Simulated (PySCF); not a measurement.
# C2H8O3: the cost of one run

Programs: PySCF 2.14.0. All values are calculated, for the isolated system unless a continuum is named. Atoms count from 0, parts from 1.

## 1. Starting point

13 atoms, charge 0, multiplicity 1; geometry: GFN2-xTB. Parts: 1 = atoms 0–3, `C#C`, charge 0; 2 = atoms 4–6, `O`, charge 0; 3 = atoms 7–9, `O`, charge 0; 4 = atoms 10–12, `O`, charge 0.

## 2. Relaxing the molecule at PBE0-D3(BJ)/def2-SVP

The job: settings as JSON, then the geometry in Å.

```
{"job": {"xc": "PBE0", "basis": "def2-SVP", "d3": "d3bj", "grid": 2, "kind": "geom", "shake": 0.01}, "charge": 0, "multiplicity": 1, "parts": [{"atoms": "0-3", "charge": 0, "multiplicity": 1}, {"atoms": "4-6", "charge": 0, "multiplicity": 1}, {"atoms": "7-9", "charge": 0, "multiplicity": 1}, {"atoms": "10-12", "charge": 0, "multiplicity": 1}]}
C      0.438996    -2.433511     2.217277
C      1.521044    -2.388895     1.764439
H     -0.579163    -2.444550     2.586604
H      2.540366    -2.342118     1.384131
O      2.290712     0.737236     2.404300
H      2.415126     0.326421     3.281850
H      1.480757     0.391427     2.066378
O      3.070039    -1.143658     4.281423
H      3.714697    -1.268822     3.603988
H      2.471472    -1.914233     4.251608
O      4.400648    -0.904518     1.855934
H      3.736322    -0.196598     1.831524
H      5.229544    -0.448169     1.802678
```

Run with:

```bash
$ OMP_NUM_THREADS=1 python cluster_run.py task.json out
```

The driver reads the jobs from task.json and runs them one after another.

Q: Estimate the wall time and peak memory of this first job on 1 thread of Intel Xeon at 2.50GHz, shared host.

About 3 min, with a peak of 0.55 GiB.
